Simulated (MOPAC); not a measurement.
# SiNH2F (SMILES N[Si]F) at MNDOD

Aim: the adiabatic ionisation energy of SiNH2F at MNDOD, from 2 runs. 

The calculation is run with MOPAC 23.2.5.

11 further runs of the same task are left out: 11 set aside as unsound or not needed.

### Step 1. The structure to begin with

The species is SiNH2F (5 atoms), meant as a singlet with charge 0. As SMILES, `N[Si]F`. All atoms were displaced at random from a relaxed shape. The run starts from this shape.

Bond lengths: N1–Si2 1.708 Å, Si2–F3 1.631 Å, N1–H4 1.004 Å, N1–H5 1.009 Å. Angles: N1–Si2–F3 98.4°, Si2–N1–H4 125.0°, Si2–N1–H5 121.3°, H4–N1–H5 113.6°.

### Step 2. A geometry optimisation at MNDOD

input.mop reads:

```
MNDOD BONDS CYCLES=300 SINGLET GRADIENTS GNORM=0.01 DISP AUX(PRECISION=6) T=10M THREADS=1
MNDOD optimise
N[Si]F
N     -0.428424     0.247673    -0.334525
Si     0.136227    -1.133143     0.497554
F      1.572052    -0.540483     0.993577
H      0.079230     1.107691    -0.434779
H     -1.321333     0.248492    -0.804683
```

Launch:

```
$ mopac input.mop
```

input.out:

```text
MOPAC v23.2.5
MNDOD CALCULATION RESULTS
[...]
 *  GNORM      - EXIT WHEN GRADIENT NORM DROPS BELOW 0.010
[...]
           Empirical Formula: H2 N Si F  =     5 atoms
      MOLECULAR POINT GROUP   :   Cs
[...]
 CYCLE:     1 TIME:   0.004 TIME LEFT: 10.00M  GRAD.:    88.361 HEAT: -77.43950
[...]
 CYCLE:    21 TIME:   0.004 TIME LEFT: 10.00M  GRAD.:     0.010 HEAT: -81.50964
[...]
     SCF FIELD WAS ACHIEVED
[...]
                              SUM =        -81.50964 KCAL/MOL = FINAL HEAT OF FORMATION
          TOTAL ENERGY            =       -803.34683 EV
          ELECTRONIC ENERGY       =      -1555.44885 EV
          CORE-CORE REPULSION     =        752.10202 EV
          COSMO AREA              =         94.23 SQUARE ANGSTROMS
          COSMO VOLUME            =         80.87 CUBIC ANGSTROMS
          GRADIENT NORM           =          0.00971          =       0.00434 PER ATOM
          IONIZATION POTENTIAL    =          9.000574 EV
          HOMO LUMO ENERGIES (EV) =         -9.001  0.421
          NO. OF FILLED LEVELS    =          9
          MOLECULAR WEIGHT        =         63.1064         POINT GROUP:  Cs
[...]
                             CARTESIAN COORDINATES
   1    N       -0.490558939     0.266746796    -0.380424674
   2   Si        0.148985040    -1.098431690     0.491691224
   3    F        1.655565531    -0.610627453     1.064279275
   4    H       -0.053774749     1.158715625    -0.515609751
   5    H       -1.386627143     0.247669281    -0.828757612
           Empirical Formula: H2 N Si F  =     5 atoms
      MOLECULAR POINT GROUP   :   Cs
[...]
              NET ATOMIC CHARGES AND DIPOLE CONTRIBUTIONS
  ATOM NO.   TYPE          CHARGE      No. of ELECS.   s-Pop       p-Pop       d-Pop
    1          N          -0.509309        5.5093     1.51183     3.99748
    2         Si           0.469717        3.5303     1.68063     1.49892     0.35073
    3          F          -0.287964        7.2880     1.82872     5.45924
    4          H           0.160622        0.8394     0.83938
    5          H           0.166935        0.8331     0.83307
 DIPOLE           X         Y         Z       TOTAL
 POINT-CHG.    -1.907    -1.194    -0.494     2.303
 HYBRID         0.561     2.131    -0.567     2.276
 SUM           -1.346     0.938    -1.062     1.954
[...]
 * JOB ENDED NORMALLY *
[...]
```

Run time: 0.1 s. Hardware: 1 thread of Arm Neoverse N1, shared host.

The path in brief:

| step | energy from the first frame kept (eV) | largest force (eV/Å) |
| --- | --- | --- |
| 0 | 0.0000 | 2.8540 |
| 1 | -0.0759 | 1.1171 |
| 2 | -0.0893 | 1.8527 |
| 3 | -0.1365 | 0.9077 |
| 4 | -0.1499 | 0.5351 |
| 5 | -0.1547 | 0.5403 |
| 6 | -0.1624 | 0.2629 |
| 7 | -0.1674 | 0.3215 |
| 8 | -0.1741 | 0.2038 |
| 9 | -0.1757 | 0.0803 |
| 10 | -0.1760 | 0.0344 |
| 11 | -0.1761 | 0.0242 |
| 12 | -0.1762 | 0.0275 |
| 13 | -0.1763 | 0.0223 |
| 14 | -0.1764 | 0.0194 |
| 15 | -0.1764 | 0.0179 |
| 16 | -0.1765 | 0.0123 |
| 17 | -0.1765 | 0.0081 |
| 18 | -0.1765 | 0.0027 |
| 19 | -0.1765 | 0.0005 |
| 20 | -0.1765 | 0.0002 |

After the run. Bond lengths: N1–Si2 1.742 Å, Si2–F3 1.684 Å, N1–H4 1.002 Å, N1–H5 1.002 Å. Angles: N1–Si2–F3 105.8°, Si2–N1–H4 127.2°, Si2–N1–H5 122.5°, H4–N1–H5 110.3°.

### Step 3. The doublet cation: a geometry optimisation at MNDOD

fh2nsi.mop reads:

```
MNDOD GNORM=0.05 CYCLES=300 CHARGE=1 DISP UHF AUX(PRECISION=9) THREADS=1
job FH2NSi

N -0.490559 1 0.266747 1 -0.380425 1
Si 0.148985 1 -1.098432 1 0.491691 1
F 1.655566 1 -0.610627 1 1.064279 1
H -0.053775 1 1.158716 1 -0.515610 1
H -1.386627 1 0.247669 1 -0.828758 1
```

Launch:

```
$ mopac fh2nsi.mop
```

fh2nsi.out:

```text
MOPAC v23.2.5
MNDOD CALCULATION RESULTS
[...]
 *  GNORM      - EXIT WHEN GRADIENT NORM DROPS BELOW 0.050
[...]
           Empirical Formula: H2 N Si F  =     5 atoms
      MOLECULAR POINT GROUP   :   Cs
[...]
 CYCLE:     1 TIME:   0.004 TIME LEFT:  2.00D  GRAD.:   102.257 HEAT:  122.4410
[...]
 CYCLE:    23 TIME:   0.000 TIME LEFT:  2.00D  GRAD.:     0.037 HEAT:  115.5156
[...]
     SCF FIELD WAS ACHIEVED
[...]
                              SUM =        115.51557 KCAL/MOL = FINAL HEAT OF FORMATION
          TOTAL ENERGY            =       -794.80318 EV
          ELECTRONIC ENERGY       =      -1540.31047 EV
          CORE-CORE REPULSION     =        745.50729 EV
          COSMO AREA              =         93.29 SQUARE ANGSTROMS
          COSMO VOLUME            =         79.60 CUBIC ANGSTROMS
          GRADIENT NORM           =          0.03740          =       0.01673 PER ATOM
          IONIZATION POTENTIAL    =         16.962725 EV
          ALPHA SOMO LUMO (EV)    =        -16.963 -6.358
          BETA  SOMO LUMO (EV)    =        -18.146 -8.011
          NO. OF ALPHA ELECTRONS  =          9
          NO. OF BETA  ELECTRONS  =          8
          MOLECULAR WEIGHT        =         63.1064         POINT GROUP:  Cs
[...]
                             CARTESIAN COORDINATES
   1    N       -0.572891512     0.249124780    -0.416585427
   2   Si        0.218078192    -0.941123824     0.465279766
   3    F        1.702530741    -0.765425881     1.150369135
   4    H       -0.213612318     1.178782949    -0.608528293
   5    H       -1.488494748     0.134977005    -0.835389031
           Empirical Formula: H2 N Si F  =     5 atoms
      MOLECULAR POINT GROUP   :   Cs
[...]
              NET ATOMIC CHARGES AND DIPOLE CONTRIBUTIONS
  ATOM NO.   TYPE          CHARGE      No. of ELECS.   s-Pop       p-Pop       d-Pop
    1          N          -0.518297        5.5183     1.49895     4.01935
    2         Si           1.214329        2.7857     1.14465     1.26660     0.37442
    3          F          -0.198176        7.1982     1.82368     5.37450
    4          H           0.251581        0.7484     0.74842
    5          H           0.250563        0.7494     0.74944
 DIPOLE           X         Y         Z       TOTAL
 POINT-CHG.    -3.159    -1.042    -1.188     3.532
 HYBRID        -0.165     0.308    -0.208     0.407
 SUM           -3.323    -0.733    -1.396     3.678
[...]
                    (S**2)  =    0.751365
[...]
 * JOB ENDED NORMALLY *
[...]
```

Wall time 0.1 s (1 thread of Arm Neoverse N1, shared host).

Steps, from the record of the run:

| step | energy from the first frame kept (eV) | largest force (eV/Å) |
| --- | --- | --- |
| 0 | 0.0000 | 3.3191 |
| 1 | -0.0819 | 3.6716 |
| 2 | -0.1395 | 2.1373 |
| 3 | -0.1719 | 2.0799 |
| 4 | -0.2239 | 0.8769 |
| 5 | -0.2414 | 0.9113 |
| 6 | -0.2542 | 0.5318 |
| 7 | -0.2692 | 0.2971 |
| 8 | -0.2850 | 0.2582 |
| 9 | -0.2933 | 0.1916 |
| 10 | -0.2976 | 0.1435 |
| 11 | -0.2988 | 0.0709 |
| 12 | -0.2992 | 0.0501 |
| 13 | -0.2995 | 0.0341 |
| 14 | -0.2996 | 0.0306 |
| 15 | -0.3001 | 0.0600 |
| 16 | -0.3002 | 0.0319 |
| 17 | -0.3003 | 0.0173 |
| 18 | -0.3003 | 0.0087 |
| 19 | -0.3003 | 0.0048 |
| 20 | -0.3003 | 0.0016 |
| 21 | -0.3003 | 0.0016 |
| 22 | -0.3003 | 0.0013 |

After the run. Bond lengths: N1–Si2 1.679 Å, Si2–F3 1.644 Å, N1–H4 1.015 Å, N1–H5 1.013 Å. Angles: N1–Si2–F3 124.6°, Si2–N1–H4 125.6°, Si2–N1–H5 124.3°, H4–N1–H5 110.2°.

### Step 4. Summary of results

At MNDOD:

| quantity | value |
| --- | --- |
| run 1, MNDOD: total energy at the end | -29.52245 Eh |
| run 1, MNDOD: dipole moment | 1.95 D |
| run 1, MNDOD: HOMO energy | -9.00 eV |
| run 1, MNDOD: LUMO energy | 0.42 eV |
| run 1, MNDOD: HOMO–LUMO gap | 9.42 eV |
| run 1, MNDOD: heat of formation | -81.5 kcal/mol |
| doublet cation: total energy at the end | -29.20848 Eh |
| doublet cation: HOMO energy (over α and β) | -16.96 eV |
| doublet cation: LUMO energy (over α and β) | -8.01 eV |
| doublet cation: heat of formation | 115.5 kcal/mol |
| doublet cation: ⟨S²⟩ | 0.751 |
| adiabatic ionisation energy (to the doublet cation, no zero-point term) | 8.544 eV |

In words: The adiabatic ionisation energy (to the doublet cation, no zero-point term) is 8.54 eV (197 kcal/mol). The optimisation (run 1, MNDOD) took 20 steps and changed the energy by -0.176 eV. The optimisation (doublet cation) took 22 steps and changed the energy by -0.300 eV.
